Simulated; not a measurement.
The gradient vanishes at this geometry of CH3O.

```xyz
5

C     -0.4400     0.0231     0.1185
O      0.7802    -0.5739    -0.0671
H     -1.2804    -0.6491    -0.0352
H     -0.5363     1.0998    -0.0290
H      1.4764     0.1000     0.0127
```
Charge 0, spin multiplicity 2.

### Question
Minimum or saddle, according to PBE/def2-TZVP, unrestricted?

### Answer
Minimum. Harmonic wavenumbers (cm⁻¹): 412, 520, 1022, 1178, 1325, 1435 (the lowest ones). At this point <S²> = 0.75.
